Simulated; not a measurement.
Born–Oppenheimer molecular dynamics of C$_{2}$O$_{2}$ (4 atoms, charge 0, multiplicity 1). It starts from a relaxed structure.

Computed with an electronic-structure code, RKS B3LYP-D4/6-31G*.

```yaml
ensemble: NVE (velocity Verlet)
time_step: 2 fs
steps_asked: 300
starting_velocities_drawn_for: 200 K
seed: 346962
```

Frames 40 fs apart, positions in Å, forces in eV/Å.

Velocities at 100.0 fs (Å/ps):

```
O -1.19 -0.14 -1.06
C 2.95 -1.31 4.25
C -0.43 2.60 -2.59
O -0.70 -0.82 -0.19
```

```xyz
4
Properties=species:S:1:pos:R:3:forces:R:3 time_fs=100.0 energy_less_start_eV=0.023 T=114
O -0.179 0.127 2.030 -0.57 0.42 0.46
C 0.631 -0.473 1.519 0.58 -0.43 -0.35
C -0.365 0.351 -1.226 0.16 -0.15 -0.58
O 0.006 0.003 -2.248 -0.17 0.16 0.47
4
Properties=species:S:1:pos:R:3:forces:R:3 time_fs=140.0 energy_less_start_eV=0.018 T=133
O -0.200 0.099 2.014 -0.22 0.14 0.11
C 0.714 -0.499 1.704 0.21 -0.13 -0.09
C -0.394 0.470 -1.339 0.13 -0.16 -0.31
O -0.014 -0.040 -2.286 -0.12 0.16 0.29
4
Properties=species:S:1:pos:R:3:forces:R:3 time_fs=180.0 energy_less_start_eV=0.027 T=99
O -0.210 0.059 2.035 0.75 -0.44 -0.12
C 0.774 -0.504 1.873 -0.76 0.44 0.10
C -0.407 0.581 -1.482 -0.19 0.36 0.49
O -0.039 -0.078 -2.327 0.20 -0.37 -0.47
4
Properties=species:S:1:pos:R:3:forces:R:3 time_fs=220.0 energy_less_start_eV=0.029 T=89
O -0.211 0.009 2.055 0.11 -0.06 -0.02
C 0.812 -0.489 2.017 -0.12 0.06 -0.01
C -0.400 0.675 -1.609 -0.04 0.12 0.15
O -0.072 -0.112 -2.360 0.05 -0.13 -0.12
4
Properties=species:S:1:pos:R:3:forces:R:3 time_fs=260.0 energy_less_start_eV=0.038 T=56
O -0.209 -0.043 2.063 -0.86 0.34 -0.08
C 0.839 -0.460 2.140 0.85 -0.33 0.05
C -0.375 0.753 -1.714 0.17 -0.54 -0.38
O -0.112 -0.138 -2.382 -0.16 0.54 0.41
4
Properties=species:S:1:pos:R:3:forces:R:3 time_fs=300.0 energy_less_start_eV=0.035 T=63
O -0.210 -0.097 2.055 0.13 -0.04 0.00
C 0.863 -0.425 2.249 -0.13 0.04 -0.03
C -0.336 0.808 -1.804 0.02 -0.06 -0.02
O -0.159 -0.153 -2.387 -0.01 0.06 0.04
4
Properties=species:S:1:pos:R:3:forces:R:3 time_fs=340.0 energy_less_start_eV=0.042 T=42
O -0.204 -0.153 2.028 0.82 -0.17 0.23
C 0.873 -0.379 2.347 -0.83 0.18 -0.25
C -0.289 0.847 -1.874 -0.05 0.62 0.33
O -0.208 -0.161 -2.382 0.05 -0.63 -0.31
4
Properties=species:S:1:pos:R:3:forces:R:3 time_fs=380.0 energy_less_start_eV=0.037 T=56
O -0.180 -0.210 1.989 -0.28 0.03 -0.14
C 0.859 -0.325 2.432 0.28 -0.03 0.12
C -0.238 0.879 -1.922 0.00 -0.12 -0.03
O -0.259 -0.168 -2.370 0.00 0.12 0.06
4
Properties=species:S:1:pos:R:3:forces:R:3 time_fs=420.0 energy_less_start_eV=0.041 T=46
O -0.148 -0.266 1.935 -0.68 0.00 -0.41
C 0.830 -0.267 2.506 0.68 0.00 0.39
C -0.183 0.896 -1.952 -0.07 -0.63 -0.21
O -0.312 -0.168 -2.350 0.07 0.62 0.24
4
Properties=species:S:1:pos:R:3:forces:R:3 time_fs=460.0 energy_less_start_eV=0.037 T=58
O -0.106 -0.318 1.868 0.44 0.06 0.33
C 0.789 -0.208 2.569 -0.45 -0.05 -0.35
C -0.129 0.893 -1.963 0.06 0.24 0.10
O -0.363 -0.159 -2.321 -0.05 -0.24 -0.08
4
Properties=species:S:1:pos:R:3:forces:R:3 time_fs=500.0 energy_less_start_eV=0.037 T=61
O -0.046 -0.363 1.792 0.45 0.13 0.45
C 0.722 -0.149 2.612 -0.45 -0.12 -0.48
C -0.074 0.879 -1.948 0.18 0.54 0.21
O -0.413 -0.147 -2.289 -0.18 -0.55 -0.18
4
Properties=species:S:1:pos:R:3:forces:R:3 time_fs=540.0 energy_less_start_eV=0.033 T=76
O 0.031 -0.396 1.712 -0.37 -0.18 -0.59
C 0.631 -0.097 2.626 0.37 0.18 0.56
C -0.018 0.855 -1.902 -0.17 -0.38 -0.10
O -0.464 -0.135 -2.254 0.17 0.37 0.13
```

Of the whole run (600 fs, mean temperature of the second half 63 K): The conserved energy stayed within 0.23 meV per atom of its start (net change 0.016 meV per atom), so the integration is sound. A run of 0.6 ps of so small a system gives no equilibrium averages.

The run took 3.7 min on 1 CPU thread of a shared host.
